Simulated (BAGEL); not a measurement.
# O2F (SMILES [O]OF): CASPT2(19,12)/6-31G(d) (density fitting with cc-pvqz-jkfit, spherical functions)

Aim: the energy change on altering one bond length of O2F at CASPT2(19,12)/6-31G* (density fitting with cc-pvqz-jkfit, spherical functions), from 2 runs. 

Program for the calculation: BAGEL 1.2.2.

5 further runs of the same task are left out: 5 set aside as unsound or not needed.

## 1. The molecule

O2F: 3 atoms, total charge 0, spin state doublet. SMILES: `[O]OF`. Geometry: relaxed at PBE0-D4/def2-TZVP.

Bond lengths: O1–O2 1.181 Å. A long bond or contact: O2–F3 1.573 Å.

## 2. A single-point energy at CASPT2(19,12)/6-31G(d) (density fitting with cc-pvqz-jkfit, spherical functions)

input.json reads:

```json
{ "bagel": [

{
  "title": "molecule",
  "basis": "6-31gs.json",
  "df_basis": "cc-pvqz-jkfit",
  "angstrom": true,
  "geometry": [
    { "atom": "O", "xyz": [    0.933400,   -0.295440,    0.482240 ] },
    { "atom": "O", "xyz": [    0.133270,    0.497870,    0.127930 ] },
    { "atom": "F", "xyz": [   -1.066650,   -0.202430,   -0.610160 ] }
  ]
},
{
  "title": "hf",
  "charge": 1
},
{
  "title": "casscf",
  "nstate": 1,
  "nact": 12,
  "nclosed": 3,
  "nspin": 1,
  "maxiter": 200,
  "natocc": true
},
{
  "title": "print",
  "file": "orbitals.molden",
  "orbitals": true
},
{
  "title": "smith",
  "method": "caspt2",
  "ms": true,
  "xms": true,
  "sssr": true,
  "shift": 0.0,
  "ncore": 3
}

]}
```

The basis set 6-31G* is read from a file made from the Basis Set Exchange's data (not shown).

The run is started by

```
BAGEL_NUM_THREADS=1 BAGEL input.json > input.out
```

The program printed:

```text
* using 1 threads per process

  ===============================================================
  ===============================================================

  *** Geometry ***

  { "atom" : "O", "xyz" : [      1.763870,     -0.558301,      0.911302 ] },
  { "atom" : "O", "xyz" : [      0.251844,      0.940838,      0.241753 ] },
  { "atom" : "F", "xyz" : [     -2.015676,     -0.382537,     -1.153035 ] },

  Number of auxiliary basis functions:      318

  Since a DF basis is specified, we compute 2- and 3-index integrals:
    o Being stored without compression. Storage requirement is 0.004 GB

  Number of basis functions:       42
  Number of electrons      :       25

    * METHOD: MOLECULE                             0.07

  *** RHF ***

  === Nuclear Repulsion ===
    69.5966921954

      * DIIS with orbital gradients will be used.

  === RHF iteration (6-31gs.json) ===
      0       -248.03226903          0.04547109           0.01
      1       -246.62451284          0.11325107           0.01
      2       -248.32258951          0.01512660           0.01
      3       -248.35717346          0.00998921           0.01
      4       -248.37988100          0.00446476           0.01
      5       -248.39597750          0.00264900           0.01
      6       -248.39753191          0.00075285           0.01
      7       -248.39781698          0.00036842           0.01
      8       -248.39786251          0.00018621           0.01
      9       -248.39788506          0.00006411           0.01
     10       -248.39788700          0.00001898           0.01
     11       -248.39788720          0.00001232           0.01
     12       -248.39788731          0.00000756           0.01
     13       -248.39788734          0.00000519           0.01
     14       -248.39788737          0.00000174           0.01
     15       -248.39788737          0.00000052           0.01
     16       -248.39788737          0.00000025           0.01
     17       -248.39788737          0.00000013           0.01
     18       -248.39788737          0.00000006           0.01
     19       -248.39788737          0.00000004           0.01
     20       -248.39788737          0.00000002           0.01
     21       -248.39788737          0.00000001           0.01
     22       -248.39788737          0.00000001           0.01
    * SCF iteration converged.

    * Permanent dipole moment:
           (   -0.541232,    -0.042047,    -0.302966) a.u.

    * METHOD: HF                                   0.26

  ---------------------------
      CASSCF calculation
  ---------------------------

    * nstate   :      1
    * nclosed  :      3
    * nact     :     12
    * nvirt    :     27
  === CASSCF iteration (6-31gs.json) ===

    * Using the second-order algorithm

      0  0      -248.98263818     3.78e-02      0.75

      1  0      -249.04223589     2.74e-03      0.51

      2  0      -249.04494620     6.57e-04      0.50

      3  0      -249.04499182     2.04e-04      0.51

      4  0      -249.04499410     6.42e-05      0.51

      5  0      -249.04499428     2.04e-05      0.50

      6  0      -249.04499429     6.50e-06      0.52

      7  0      -249.04499429     2.08e-06      0.51

      8  0      -249.04499429     6.71e-07      0.50

      9  0      -249.04499429     2.16e-07      0.49

     10  0      -249.04499429     7.00e-08      0.49

     11  0      -249.04499429     2.27e-08      0.48

     12  0      -249.04499429     7.34e-09      0.48

    * Second-order optimization converged. *

     guess   0:   closed 111111111...         open .........1..

  === FCI iteration ===

      0  0      -248.85694191     4.72e-03      0.02
      1  0      -249.01611737     2.01e-03      0.01
      2  0      -249.03917996     8.22e-04      0.01
      3  0      -249.04345201     3.84e-04      0.01
      4  0      -249.04451804     1.84e-04      0.01
      5  0      -249.04479520     1.23e-04      0.01
      6  0      -249.04492079     7.35e-05      0.01
      7  0      -249.04496735     4.18e-05      0.01
      8  0      -249.04498265     2.68e-05      0.01
      9  0      -249.04499031     1.77e-05      0.01
     10  0      -249.04499336     1.04e-05      0.01
     11  0      -249.04499413     4.28e-06      0.01
     12  0      -249.04499426     1.82e-06      0.01
     13  0      -249.04499428     9.12e-07      0.01
     14  0      -249.04499429     5.31e-07      0.01
     15  0      -249.04499429     2.78e-07      0.01
     16  0      -249.04499429     1.19e-07      0.01
     17  0      -249.04499429     5.44e-08      0.01
     18  0      -249.04499429     2.22e-08      0.01
     19  0      -249.04499429     8.98e-09      0.01
    ** throwing out 1 trial vectors **
     20  0      -249.04499429     3.76e-09      0.01
    ** throwing out 1 trial vectors **
     21  0      -249.04499429     1.71e-09      0.01
    ** throwing out 1 trial vectors **
     22  0      -249.04499429     8.91e-10      0.01
    ** throwing out 1 trial vectors **
     23  0      -249.04499429     4.61e-10      0.01
    ** throwing out 1 trial vectors **
     24  0      -249.04499429     2.37e-10      0.01
    ** throwing out 1 trial vectors **
     25  0      -249.04499429     1.38e-10      0.01
    ** throwing out 1 trial vectors **
     26  0 *    -249.04499429     6.74e-11      0.01

     * ci vector, state   0, <S^2> = 0.7500
       222222222a..    -0.9240175942
       22222222.a2.    -0.2777474608
       22222a2b22a.     0.0941626349
       22222a2a22b.     0.0817407554
       22222ab222.a    -0.0748757879
       222222.22a.2    -0.0747213110
       22222aa222.b    -0.0610838307
       22222222aba.    -0.0533310815
       222222ba2aba     0.0529585101
       2222222.2a2.    -0.0520908441
       2222a222b2a.    -0.0508244666

    * METHOD: CASSCF                               7.17

    * METHOD: PRINT                                0.00

  === SMITH program ===

    * freezing 3 orbitals

    * Approximate memory requirement for SMITH calulation per MPI process:
      o Storage requirement for T-amplitude, lambda, and residual is 0.00 GB
      o Storage requirement for MO integrals is 0.00 GB
    * Calculating and saving rdm4f

    * Zeroth order energy : state  0      -17.1290579565

    * CASPT2 iteration is performed using redundant basis

      ---- iteration ----

        0    -0.39883686     0.00826479      1.00
        1    -0.39959281     0.00037639      1.00
        2    -0.39959637     0.00002481      1.00
        3    -0.39959638     0.00000157      0.99
        4    -0.39959638     0.00000012      1.01

      -------------------

    * CASPT2 energy : state  0     -249.4445906781
        reference weight              0.9079558565

    * METHOD: SMITH                               38.79

  ===============================================================
```

Wall time 47 s (1 thread of Arm Neoverse V1, shared host); peak memory 3.6 GiB.

## 3. The distorted shape, same level

input.json reads:

```json
{ "bagel": [

{
  "title": "molecule",
  "basis": "6-31gs.json",
  "df_basis": "cc-pvqz-jkfit",
  "angstrom": "true",
  "geometry": [
    { "atom": "O", "xyz": [    1.053414,   -0.414432,    0.535384 ] },
    { "atom": "O", "xyz": [    0.133270,    0.497870,    0.127930 ] },
    { "atom": "F", "xyz": [   -1.066650,   -0.202430,   -0.610160 ] }
  ]
},
{
  "title": "hf",
  "charge": 1
},
{
  "title": "casscf",
  "nstate": 1,
  "nact": 12,
  "nclosed": 3,
  "nspin": 1,
  "maxiter": 200,
  "natocc": "true"
},
{
  "title": "print",
  "file": "orbitals.molden",
  "orbitals": "true"
},
{
  "title": "smith",
  "method": "caspt2",
  "ms": "true",
  "xms": "true",
  "sssr": "true",
  "shift": 0.0,
  "ncore": 3
}

]}
```

The basis set 6-31G* is read from a file made from the Basis Set Exchange's data (not shown).

The run is started by

```
BAGEL_NUM_THREADS=1 BAGEL input.json > input.out
```

The program printed:

```text
* using 1 threads per process

  ===============================================================
  ===============================================================

  *** Geometry ***

  { "atom" : "O", "xyz" : [      1.990664,     -0.783163,      1.011729 ] },
  { "atom" : "O", "xyz" : [      0.251844,      0.940838,      0.241753 ] },
  { "atom" : "F", "xyz" : [     -2.015676,     -0.382537,     -1.153035 ] },

  Number of auxiliary basis functions:      318

  Since a DF basis is specified, we compute 2- and 3-index integrals:
    o Being stored without compression. Storage requirement is 0.004 GB

  Number of basis functions:       42
  Number of electrons      :       25

    * METHOD: MOLECULE                             0.06

  *** RHF ***

  === Nuclear Repulsion ===
    64.9022183344

      * DIIS with orbital gradients will be used.

  === RHF iteration (6-31gs.json) ===
      0       -247.95445407          0.04660289           0.01
      1       -247.15150387          0.09671980           0.01
      2       -248.25038686          0.01727464           0.01
      3       -248.28809134          0.01009754           0.01
      4       -248.31545141          0.00455769           0.01
      5       -248.32830702          0.00224578           0.01
      6       -248.32955893          0.00102887           0.01
      7       -248.33020331          0.00080554           0.01
      8       -248.33083882          0.00030952           0.01
      9       -248.33093934          0.00009062           0.01
     10       -248.33094446          0.00004375           0.01
     11       -248.33094540          0.00002069           0.01
     12       -248.33094556          0.00001311           0.01
     13       -248.33094563          0.00000737           0.01
     14       -248.33094568          0.00000474           0.01
     15       -248.33094570          0.00000275           0.01
     16       -248.33094570          0.00000172           0.01
     17       -248.33094571          0.00000087           0.01
     18       -248.33094571          0.00000036           0.01
     19       -248.33094571          0.00000022           0.01
     20       -248.33094571          0.00000008           0.01
     21       -248.33094571          0.00000005           0.01
     22       -248.33094571          0.00000003           0.01
     23       -248.33094571          0.00000002           0.01
     24       -248.33094571          0.00000001           0.01
     25       -248.33094571          0.00000001           0.01
    * SCF iteration converged.

    * Permanent dipole moment:
           (   -0.582866,     0.134663,    -0.306588) a.u.

    * METHOD: HF                                   0.27

  ---------------------------
      CASSCF calculation
  ---------------------------

    * nstate   :      1
    * nclosed  :      3
    * nact     :     12
    * nvirt    :     27
  === CASSCF iteration (6-31gs.json) ===

    * Using the second-order algorithm

      0  0      -248.98083422     3.70e-02      0.86

      1  0      -249.03483323     2.55e-03      0.59

      2  0      -249.03569433     5.57e-04      0.58

      3  0      -249.03571023     1.56e-04      0.59

      4  0      -249.03571117     4.49e-05      0.56

      5  0      -249.03571124     1.30e-05      0.58

      6  0      -249.03571125     3.77e-06      0.57

      7  0      -249.03571125     1.10e-06      0.56

      8  0      -249.03571125     3.22e-07      0.56

      9  0      -249.03571125     9.49e-08      0.53

     10  0      -249.03571125     2.80e-08      0.54

     11  0      -249.03571125     8.30e-09      0.54

    * Second-order optimization converged. *

     guess   0:   closed 111111111...         open .........1..

  === FCI iteration ===

      0  0      -248.82548940     4.67e-03      0.01
      1  0      -248.99374135     2.20e-03      0.01
      2  0      -249.02656865     9.85e-04      0.01
      3  0      -249.03297253     4.41e-04      0.01
      4  0      -249.03459020     2.39e-04      0.01
      5  0      -249.03516639     1.78e-04      0.01
      6  0      -249.03547180     1.22e-04      0.01
      7  0      -249.03562298     8.00e-05      0.01
      8  0      -249.03567724     4.58e-05      0.01
      9  0      -249.03569726     2.65e-05      0.01
     10  0      -249.03570524     1.88e-05      0.01
     11  0      -249.03570935     1.25e-05      0.01
     12  0      -249.03571078     6.58e-06      0.01
     13  0      -249.03571113     3.26e-06      0.01
     14  0      -249.03571122     1.68e-06      0.01
     15  0      -249.03571124     8.90e-07      0.01
     16  0      -249.03571125     4.75e-07      0.01
     17  0      -249.03571125     2.33e-07      0.01
     18  0      -249.03571125     1.27e-07      0.01
     19  0      -249.03571125     7.84e-08      0.01
    ** throwing out 1 trial vectors **
     20  0      -249.03571125     4.86e-08      0.01
    ** throwing out 1 trial vectors **
     21  0      -249.03571125     2.68e-08      0.01
    ** throwing out 1 trial vectors **
     22  0      -249.03571125     1.30e-08      0.01
    ** throwing out 1 trial vectors **
     23  0      -249.03571125     6.66e-09      0.01
    ** throwing out 1 trial vectors **
     24  0      -249.03571125     3.55e-09      0.01
    ** throwing out 1 trial vectors **
     25  0      -249.03571125     1.81e-09      0.01
    ** throwing out 1 trial vectors **
     26  0      -249.03571125     1.01e-09      0.01
    ** throwing out 1 trial vectors **
     27  0      -249.03571125     6.31e-10      0.01
    ** throwing out 1 trial vectors **
     28  0      -249.03571125     3.91e-10      0.01
    ** throwing out 1 trial vectors **
     29  0      -249.03571125     2.37e-10      0.01
    ** throwing out 1 trial vectors **
     30  0      -249.03571125     1.46e-10      0.01
    ** throwing out 1 trial vectors **
     31  0 *    -249.03571125     8.40e-11      0.01

     * ci vector, state   0, <S^2> = 0.7500
       222222222a..     0.9109324797
       22222222.a2.     0.2754740686
       2222222.2a.2     0.1095299924
       22222ba222a.     0.1068551076
       222222ab22.a     0.1000204839
       22222aa222b.    -0.0930549892
       222222aa22.b     0.0777364788
       22222a2b2aba     0.0595972956
       22222b2a2aab     0.0560043365
       22222a2a2abb     0.0500387527

    * METHOD: CASSCF                               7.58

    * METHOD: PRINT                                0.00

  === SMITH program ===

    * freezing 3 orbitals

    * Approximate memory requirement for SMITH calulation per MPI process:
      o Storage requirement for T-amplitude, lambda, and residual is 0.00 GB
      o Storage requirement for MO integrals is 0.00 GB
    * Calculating and saving rdm4f

    * Zeroth order energy : state  0      -16.6024376766

    * CASPT2 iteration is performed using redundant basis

      ---- iteration ----

        0    -0.39839553     0.00788665      1.00
        1    -0.39904419     0.00030589      1.01
        2    -0.39904660     0.00001725      1.00
        3    -0.39904661     0.00000105      1.00
        4    -0.39904661     0.00000007      1.00

      -------------------

    * CASPT2 energy : state  0     -249.4347578584
        reference weight              0.9059772290

    * METHOD: SMITH                               38.83

  ===============================================================
```

Wall time 47 s (1 thread of Arm Neoverse V1, shared host); peak memory 3.6 GiB.

## 4. Summary of results

Level: CASPT2(19,12)/6-31G* (density fitting with cc-pvqz-jkfit, spherical functions), 3 core orbitals frozen.

| quantity | value |
| --- | --- |
| first shape: total energy | -249.44459 Eh |
| distorted shape: total energy | -249.43476 Eh |
| energy change with the O1–O2 bond stretched from 1.181 to 1.358 Å | 0.268 eV |

With the O1–O2 bond stretched from 1.181 to 1.358 Å the energy rises by 0.27 eV (25.8 kJ/mol). The first shape isn't relaxed at this level, so the change isn't measured from a minimum.
